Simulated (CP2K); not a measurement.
# C3H4FNO (SMILES CC1=NC(F)O1) at MNDO

What is the vertical ionisation energy of C3H4FNO at MNDO? 

The results are computed with CP2K 2026.2.

1 further run of the same task is left out (it didn't finish).

## 1. The structure to begin with

C3H4FNO has 10 atoms, charge 0, and is taken as a singlet. As SMILES, `CC1=NC(F)O1`. The coordinates come from a GFN2-xTB relaxation.

Bond lengths: C1–C2 1.465 Å, C2–N3 1.287 Å, N3–C4 1.453 Å, C4–F5 1.336 Å, C2–O6 1.372 Å, C4–O6 1.432 Å, C1–H7 1.086 Å, C1–H8 1.089 Å, C1–H9 1.089 Å, C4–H10 1.095 Å. Some angles: C1–C2–N3 134.1°, C1–C2–O6 125.2°, N3–C2–O6 100.7°, C2–N3–C4 85.5°, N3–C4–F5 116.4°, N3–C4–O6 90.4°, F5–C4–O6 112.3°, C2–O6–C4 83.3°, C2–C1–H7 109.2°, C2–C1–H8 109.6°.

## 2. The energy at MNDO

The input, qs.inp:

```
&GLOBAL
 PROJECT qs
 RUN_TYPE ENERGY
 PRINT_LEVEL MEDIUM
&END GLOBAL
&FORCE_EVAL
 METHOD QUICKSTEP
 &DFT
  CHARGE 0
  MULTIPLICITY 1
  &QS
   METHOD MNDO
   EPS_DEFAULT 1.0E-10
   &SE
    &COULOMB
     CUTOFF [angstrom] 50
     RC_RANGE [angstrom] 0
    &END COULOMB
    &EXCHANGE
     CUTOFF [angstrom] 50
     RC_RANGE [angstrom] 0
    &END EXCHANGE
   &END SE
  &END QS
  &POISSON
   PERIODIC NONE
   POISSON_SOLVER ANALYTIC
  &END POISSON
  &SCF
   SCF_GUESS ATOMIC
   EPS_SCF 1.0E-06
   MAX_SCF 30
   &OT ON
    MINIMIZER CG
    PRECONDITIONER FULL_ALL
   &END OT
   &OUTER_SCF
    EPS_SCF 1.0E-06
    MAX_SCF 8
   &END OUTER_SCF
  &END SCF
  &PRINT
   &MOMENTS
    PERIODIC F
    REFERENCE COM
    MAX_MOMENT 1
   &END MOMENTS
   &MO_CUBES
    NLUMO 5
    NHOMO -1
    WRITE_CUBE F
   &END MO_CUBES
   &HIRSHFELD OFF
   &END HIRSHFELD
  &END PRINT
 &END DFT
 &SUBSYS
  &CELL
   ABC [angstrom] 10.6 12.8 9.9
   PERIODIC NONE
  &END CELL
  &COORD
   C      4.916480     4.657690     5.280410
   C      5.465380     6.012080     5.183040
   N      6.592260     6.546270     5.502170
   C      6.049580     7.763680     4.924000
   F      5.883440     8.795140     5.756770
   O      4.817790     7.091250     4.637520
   H      5.654400     4.004860     5.736440
   H      4.654750     4.297590     4.286560
   H      4.007740     4.676780     5.880590
   H      6.554800     8.117050     4.019410
  &END COORD
 &END SUBSYS
&END FORCE_EVAL
```

Command:

```console
$ OMP_NUM_THREADS=1 cp2k.psmp -i qs.inp -o qs.out
```

Standard output, shortened:

```text
CP2K| version string:                                       CP2K version 2026.2
[...]
 GLOBAL| Method name                                                        CP2K
[...]
 GLOBAL| Run type                                                         ENERGY
[...]
                             - Atoms:                                         10
[...]
                             - Spherical basis functions:                     28
[...]
 Number of electrons:                                                         34
[...]
     1 OT CG       0.15E+00    0.0     0.38010394       -44.8766825767 -4.49E+01
[...]
     7 OT CG       0.40E+00    0.0     0.00000035       -53.2134177250 -2.04E-10
  *** SCF run converged in     7 steps ***
  Core-core repulsion energy [eV]:                           3060.81919600789115
  Core Hamiltonian energy [eV]:                             -2361.77239484016536
  Two-electron integral energy [eV]:                        -4294.11507440518108
  Electronic energy [eV]:                                   -4508.82993204275590
  Total energy [eV]:                                        -1448.01073603486452
  Atomic reference energy [eV]:                              1445.81632281406542
  Heat of formation [kcal/mol]:                               -50.60437505056674
[...]
 SE_DIPOLE| Moment [Debye]          0.68736896       2.06694074       1.45463273
 SE_DIPOLE| Derivative [a.u.]       0.00000000       0.00000000       0.00000000
 *** WARNING in qs_scf_post_se.F:140 :: Printing of MO cube files not ***
 *** implemented for Semi-Empirical method.                           ***
 ENERGY| Total FORCE_EVAL ( QS ) energy [hartree]            -53.213417725022524
[...]
```

Wall time 0.64 s (1 thread of Arm Neoverse V1, shared host).

## 3. The doublet cation at the same level

The input, mol.inp:

```
&GLOBAL
  PROJECT mol
  RUN_TYPE ENERGY
  PRINT_LEVEL MEDIUM
&END GLOBAL

&FORCE_EVAL
  METHOD QUICKSTEP
  &DFT
    CHARGE 1
    MULTIPLICITY 2
    UNRESTRICTED_KOHN_SHAM T
    &QS
      METHOD MNDO
      EPS_DEFAULT 1.0E-10
      &SE
        &COULOMB
          CUTOFF [angstrom] 50
          RC_RANGE [angstrom] 0
        &END COULOMB
        &EXCHANGE
          CUTOFF [angstrom] 50
          RC_RANGE [angstrom] 0
        &END EXCHANGE
      &END SE
    &END QS
    &POISSON
      PERIODIC NONE
      POISSON_SOLVER ANALYTIC
    &END POISSON
    &SCF
      SCF_GUESS ATOMIC
      EPS_SCF 1.0E-06
      MAX_SCF 50
      &OT
        MINIMIZER DIIS
        PRECONDITIONER FULL_SINGLE_INVERSE
      &END OT
      &OUTER_SCF
        EPS_SCF 1.0E-06
        MAX_SCF 10
      &END OUTER_SCF
    &END SCF
    &PRINT
      &MOMENTS
        PERIODIC F
        REFERENCE COM
        MAX_MOMENT 1
      &END MOMENTS
      &MO_CUBES
        NLUMO 1
        NHOMO -1
        WRITE_CUBE F
      &END MO_CUBES
      &HIRSHFELD OFF
      &END HIRSHFELD
    &END PRINT
  &END DFT
  &SUBSYS
    &CELL
      ABC 10.6 12.8 9.9
      PERIODIC NONE
    &END CELL
    &COORD
      C      4.916480     4.657690     5.280410
      C      5.465380     6.012080     5.183040
      N      6.592260     6.546270     5.502170
      C      6.049580     7.763680     4.924000
      F      5.883440     8.795140     5.756770
      O      4.817790     7.091250     4.637520
      H      5.654400     4.004860     5.736440
      H      4.654750     4.297590     4.286560
      H      4.007740     4.676780     5.880590
      H      6.554800     8.117050     4.019410
    &END COORD
  &END SUBSYS
&END FORCE_EVAL
```

Command:

```console
$ OMP_NUM_THREADS=1 cp2k.psmp mol.inp > mol.out
```

Standard output, shortened:

```text
CP2K| version string:                                       CP2K version 2026.2
[...]
 GLOBAL| Method name                                                        CP2K
[...]
 GLOBAL| Run type                                                         ENERGY
[...]
                             - Atoms:                                         10
[...]
                             - Spherical basis functions:                     28
[...]
 Number of electrons:                                                         17
[...]
     1 OT DIIS     0.80E-01    0.0     0.16515712       -44.4252468460 -4.44E+01
[...]
    49 OT DIIS     0.80E-01    0.0     0.00000090       -52.8030857386 -6.52E-10
  *** SCF run converged in    49 steps ***
  Core-core repulsion energy [eV]:                           3060.81919600789115
  Core Hamiltonian energy [eV]:                             -2311.02398644812365
  Two-electron integral energy [eV]:                        -4373.28048880431925
  Electronic energy [eV]:                                   -4497.66423085028327
  Total energy [eV]:                                        -1436.84503484239190
  Atomic reference energy [eV]:                              1445.81632281406542
  Heat of formation [kcal/mol]:                               206.88283177580502
[...]
 SE_DIPOLE| Moment [Debye]          0.35726268       3.83604822       1.86735395
 SE_DIPOLE| Derivative [a.u.]       0.00000000       0.00000000       0.00000000
 *** WARNING in qs_scf_post_se.F:140 :: Printing of MO cube files not ***
 *** implemented for Semi-Empirical method.                           ***
 ENERGY| Total FORCE_EVAL ( QS ) energy [hartree]            -52.803085738551999
[...]
```

Wall time 1.9 s (1 thread of Arm Neoverse V1, shared host).

## 4. Outcome

Level: MNDO.

| quantity | value |
| --- | --- |
| singlet C3H4FNO: total energy | -53.21342 Eh |
| singlet C3H4FNO: dipole moment | 2.62 D |
| singlet C3H4FNO: heat of formation | -50.6 kcal/mol |
| doublet cation: total energy | -52.80309 Eh |
| doublet cation: heat of formation | 206.9 kcal/mol |
| vertical ionisation energy (to the doublet cation) | 11.166 eV |

What this shows: Removing an electron at fixed nuclei costs 11.17 eV (257 kcal/mol).
